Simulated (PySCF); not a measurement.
# Computed NMR parameters against published values

Cartesian coordinates in Å; atom numbers follow the order of the lines, from 1:
```xyz
16

C     2.370   -0.215    0.050
C     0.933   -0.699   -0.051
C    -0.085    0.336    0.406
C    -1.527   -0.127    0.279
N    -2.443    0.881    0.775
H     2.628    0.056    1.086
H     3.084   -0.985   -0.280
H     2.535    0.680   -0.573
H     0.809   -1.618    0.549
H     0.713   -0.992   -1.093
H     0.098    0.616    1.457
H     0.049    1.264   -0.182
H    -1.709   -0.434   -0.775
H    -1.661   -1.042    0.884
H    -2.385    1.719    0.198
H    -3.406    0.558    0.704
```

Measured values that the calculation should reproduce: δ ¹H H13/H14 2.69; H11/H12 1.43; H9/H10 1.35; H6/H7/H8 0.92 ppm (measured; solution, not stated per compound (mostly CDCl3 or CCl4); Pretsch, Buehlmann, Badertscher, Structure Determination of Organic Compounds, 4th ed. (2009)).

In vacuum, relativity neglected, equivalent nuclei averaged, a single conformation. Coordinates at the PBE0-D3(BJ)/def2-SVP level; NMR shieldings at PBE0/pcSseg-1/GIAO; PySCF 2.14.0 with density-fitted response routines.

Task: What does the calculation give, and how does it compare?

Result: 
Reference values: measured (solution, not stated per compound (mostly CDCl3 or CCl4); Pretsch, Buehlmann, Badertscher, Structure Determination of Organic Compounds, 4th ed. (2009)).
```tsv
atoms	quantity	reference	computed	computed, scaled
H13/H14	δ ¹H	2.69	2.63	2.70
H11/H12	δ ¹H	1.43	1.24	1.38
H9/H10	δ ¹H	1.35	1.11	1.26
H6/H7/H8	δ ¹H	0.92	1.02	1.17
```

Computed shifts are σ(ref) − σ with the named reference compound (TMS for H and C) calculated as an isolated molecule at the same level. The measured values may be among those fitted. Empirical linear scaling, fitted to shifts measured mostly in CDCl3 for H and C (δ vs TMS): ¹H (scatter 0.21 ppm rms, 0.22 ppm with the 3 outliers that the fit left out). Occasional misses reach two or three times the rms, and more in compound classes unlike the fitted ones. H not on carbon is unscaled (vs computed TMS).

Task: How far are the unscaled ¹H shifts from the references?

Result: Mean signed difference -0.10 ppm, mean absolute 0.15 ppm over 4 comparisons; the largest is -0.24 ppm at H9/H10 (hydrogen on an sp3 CH2).

4 of the 8 published NMR values on file for this molecule are compared.

Cost: the PBE0/pcSseg-1 NMR shielding run behind this (16 atoms in its input) took 12 s on one thread (processor not recorded).
